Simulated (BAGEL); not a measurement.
# SiH3F (SMILES F[SiH3]): FCI/STO-3G (density fitting with qzvpp-jkfit)

What is the energy change on altering one bond length of SiH3F at FCI/STO-3G (density fitting with qzvpp-jkfit)? 

The calculation is run with BAGEL 1.2.2.

18 further runs of the same task are left out: 1 that didn't finish, 17 set aside as unsound or not needed.

**1. The structure to begin with**

The species is SiH3F (5 atoms), meant as a singlet with charge 0. As SMILES, `F[SiH3]`. The coordinates come from a PBE0-D4/def2-TZVP relaxation.

Bond lengths: F1–Si2 1.600 Å, Si2–H3 1.482 Å, Si2–H4 1.482 Å, Si2–H5 1.482 Å. Angles: F1–Si2–H3 108.3°, F1–Si2–H4 108.3°, F1–Si2–H5 108.3°, H3–Si2–H4 110.6°, H3–Si2–H5 110.6°, H4–Si2–H5 110.6°.

**2. A single-point energy at FCI/STO-3G (density fitting with qzvpp-jkfit)**

Contents of input.json:

```json
{ "bagel": [

{
  "title": "molecule",
  "basis": "sto-3g",
  "df_basis": "qzvpp-jkfit",
  "angstrom": "true",
  "geometry": [
    { "atom": "F", "xyz": [      -1.274600,       0.162800,       0.858000 ] },
    { "atom": "Si", "xyz": [       0.043300,      -0.019300,      -0.030700 ] },
    { "atom": "H", "xyz": [      -0.367800,      -0.192600,      -1.443700 ] },
    { "atom": "H", "xyz": [       0.768600,      -1.217900,       0.451600 ] },
    { "atom": "H", "xyz": [       0.880500,       1.193400,       0.123400 ] }
  ]
},

{
  "title": "hf"
},

{
  "title": "fci",
  "nstate": 1,
  "ncore": 6
}

]}
```

Launch:

```sh
$ BAGEL_NUM_THREADS=1 BAGEL input.json > input.out
```

Output:

```text
* using 1 threads per process

  ===============================================================
  ===============================================================

  *** Geometry ***

  { "atom" : "F", "xyz" : [     -2.408645,      0.307647,      1.621385 ] },
  { "atom" : "Si", "xyz" : [      0.081825,     -0.036472,     -0.058015 ] },
  { "atom" : "H", "xyz" : [     -0.695041,     -0.363961,     -2.728198 ] },
  { "atom" : "H", "xyz" : [      1.452444,     -2.301497,      0.853400 ] },
  { "atom" : "H", "xyz" : [      1.663904,      2.255199,      0.233192 ] },

  Number of auxiliary basis functions:      259

  Since a DF basis is specified, we compute 2- and 3-index integrals:
    o Being stored without compression. Storage requirement is 0.001 GB

  Number of basis functions:       17
  Number of electrons      :       26

    * METHOD: MOLECULE                             0.05

  *** RHF ***

  === Nuclear Repulsion ===
    63.0428072243

      * DIIS with orbital gradients will be used.

  === RHF iteration (sto-3g) ===
      0       -385.33842055          0.01885399           0.00
      1       -385.38392014          0.00323537           0.00
      2       -385.38558349          0.00104444           0.00
      3       -385.38582290          0.00013557           0.00
      4       -385.38582688          0.00001638           0.00
      5       -385.38582692          0.00000133           0.00
      6       -385.38582692          0.00000013           0.00
      7       -385.38582692          0.00000001           0.00
    * SCF iteration converged.

    * Permanent dipole moment:
           (   -0.337392,     0.046562,     0.227444) a.u.

    * METHOD: HF                                   0.06

  ---------------------------
        FCI calculation
  ---------------------------

  Performs exactly the same way as Knowles & Handy 1984 CPL

  o alpha-beta strings
      length:           660
  o size of the space
      determinant space:  108900
      spin-adapted space: 32670

  o single displacement lists (alpha)
      length:         11550
  o single displacement lists (beta)
      length:         11550

     guess   0:   closed 1111111....          open ...........

  === FCI iteration ===

      0  0      -385.38582692     1.04e-03      0.14
      1  0      -385.45702007     4.46e-04      0.13
      2  0      -385.46447779     2.12e-04      0.13
      3  0      -385.46589928     9.81e-05      0.14
      4  0      -385.46613884     4.03e-05      0.14
      5  0      -385.46617517     1.70e-05      0.13
      6  0      -385.46618141     6.96e-06      0.14
      7  0      -385.46618242     2.84e-06      0.14
      8  0      -385.46618257     1.34e-06      0.14
      9  0      -385.46618261     4.62e-07      0.13
     10  0      -385.46618261     2.25e-07      0.13
     11  0      -385.46618261     8.90e-08      0.13
     12  0      -385.46618261     3.47e-08      0.13
     13  0      -385.46618261     1.43e-08      0.13
     14  0      -385.46618261     5.11e-09      0.13
     15  0      -385.46618261     2.13e-09      0.14
     16  0      -385.46618261     9.04e-10      0.14
     17  0      -385.46618261     3.47e-10      0.14
     18  0      -385.46618261     1.31e-10      0.14
     19  0 *    -385.46618261     5.73e-11      0.13

     * ci vector, state   0, <S^2> = -0.0000
       2222222....    -0.9704862287
       2222.22.2..     0.0798974697

    * METHOD: FCI                                  2.75

  ===============================================================
```

Run time: 3 s. Hardware: 1 thread of Arm Neoverse V1, shared host; peak memory 0.18 GiB.

**3. The distorted shape, same level**

Contents of fci.json:

```json
{ "bagel": [

{
  "title": "molecule",
  "basis": "sto-3g",
  "df_basis": "qzvpp-jkfit",
  "angstrom": "true",
  "geometry": [
    { "atom": "F", "xyz": [   -0.781271,    0.370764,    2.553632 ] },
    { "atom": "Si", "xyz": [    0.536629,    0.188664,    1.664932 ] },
    { "atom": "H", "xyz": [   -0.367800,   -0.192600,   -1.443700 ] },
    { "atom": "H", "xyz": [    1.261929,   -1.009936,    2.147232 ] },
    { "atom": "H", "xyz": [    1.373829,    1.401364,    1.819032 ] }
  ]
},
{
  "title": "hf"
},
{
  "title": "fci",
  "nstate": 1,
  "ncore": 6
}

]}
```

Launch:

```sh
$ BAGEL_NUM_THREADS=1 BAGEL fci.json > fci.out
```

Output:

```text
* using 1 threads per process

  ===============================================================
  ===============================================================

  *** Geometry ***

  { "atom" : "F", "xyz" : [     -1.476388,      0.700642,      4.825665 ] },
  { "atom" : "Si", "xyz" : [      1.014082,      0.356523,      3.146265 ] },
  { "atom" : "H", "xyz" : [     -0.695041,     -0.363961,     -2.728198 ] },
  { "atom" : "H", "xyz" : [      2.384700,     -1.908502,      4.057680 ] },
  { "atom" : "H", "xyz" : [      2.596161,      2.648194,      3.437472 ] },

  Number of auxiliary basis functions:      259

  Since a DF basis is specified, we compute 2- and 3-index integrals:
    o Being stored without compression. Storage requirement is 0.001 GB

  Number of basis functions:       17
  Number of electrons      :       26

    * METHOD: MOLECULE                             0.04

  *** RHF ***

  === Nuclear Repulsion ===
    59.4120454618

      * DIIS with orbital gradients will be used.

  === RHF iteration (sto-3g) ===
      0       -384.83555716          0.02751272           0.00
      1       -384.78131596          0.02666297           0.00
      2       -385.02636164          0.01117531           0.00
      3       -385.04890563          0.00439512           0.00
      4       -385.05194634          0.00132941           0.00
      5       -385.05216749          0.00063277           0.00
      6       -385.05223307          0.00002365           0.00
      7       -385.05223318          0.00000391           0.00
      8       -385.05223318          0.00000094           0.00
      9       -385.05223318          0.00000014           0.00
     10       -385.05223318          0.00000004           0.00
     11       -385.05223318          0.00000001           0.00
     12       -385.05223318          0.00000000           0.00
    * SCF iteration converged.

    * Permanent dipole moment:
           (   -0.501503,    -0.054860,    -0.573584) a.u.

    * METHOD: HF                                   0.07

  ---------------------------
        FCI calculation
  ---------------------------

  Performs exactly the same way as Knowles & Handy 1984 CPL

  o alpha-beta strings
      length:           660
  o size of the space
      determinant space:  108900
      spin-adapted space: 32670

  o single displacement lists (alpha)
      length:         11550
  o single displacement lists (beta)
      length:         11550

     guess   0:   closed 1111111....          open ...........

  === FCI iteration ===

      0  0      -385.05223318     1.19e-03      0.14
      1  0      -385.23866877     7.73e-04      0.14
      2  0      -385.27804776     4.04e-04      0.14
      3  0      -385.28858436     1.69e-04      0.14
      4  0      -385.28967262     8.93e-05      0.14
      5  0      -385.28992148     3.86e-05      0.14
      6  0      -385.28997249     1.88e-05      0.14
      7  0      -385.28998363     9.66e-06      0.14
      8  0      -385.28998711     5.27e-06      0.14
      9  0      -385.28998801     2.93e-06      0.14
     10  0      -385.28998828     1.63e-06      0.14
     11  0      -385.28998835     7.66e-07      0.14
     12  0      -385.28998837     3.33e-07      0.14
     13  0      -385.28998837     1.36e-07      0.14
     14  0      -385.28998837     5.70e-08      0.14
     15  0      -385.28998837     2.39e-08      0.15
     16  0      -385.28998837     1.06e-08      0.15
     17  0      -385.28998837     4.70e-09      0.14
     18  0      -385.28998837     2.34e-09      0.14
     19  0      -385.28998837     1.10e-09      0.14
    ** throwing out 1 trial vectors **
     20  0      -385.28998837     5.06e-10      0.14
    ** throwing out 1 trial vectors **
     21  0      -385.28998837     2.33e-10      0.14
    ** throwing out 1 trial vectors **
     22  0      -385.28998837     1.06e-10      0.14
    ** throwing out 1 trial vectors **
     23  0 *    -385.28998837     4.47e-11      0.13

     * ci vector, state   0, <S^2> = 0.0000
       2222222....    -0.7547032406
       222222.2...     0.5942371820
       222222ab...     0.0996921941
       222222ba...     0.0996921941

    * METHOD: FCI                                  3.44

  ===============================================================
```

It took 3.9 s on 1 thread of Arm Neoverse V1, shared host; peak memory 0.19 GiB.

**4. Summary of results**

Level: FCI/STO-3G (density fitting with qzvpp-jkfit), 6 core orbitals frozen.

```
                                                          quantity          value
                                         first shape: total energy  -385.46618 Eh
                                     distorted shape: total energy  -385.28999 Eh
energy change with the Si2–H3 bond stretched from 1.482 to 3.260 Å       4.794 eV
```

What this shows: With the Si2–H3 bond stretched from 1.482 to 3.260 Å the energy rises by 4.79 eV (111 kcal/mol). The first shape isn't relaxed at this level, so the change isn't measured from a minimum. The minimal basis adds a large error of its own.
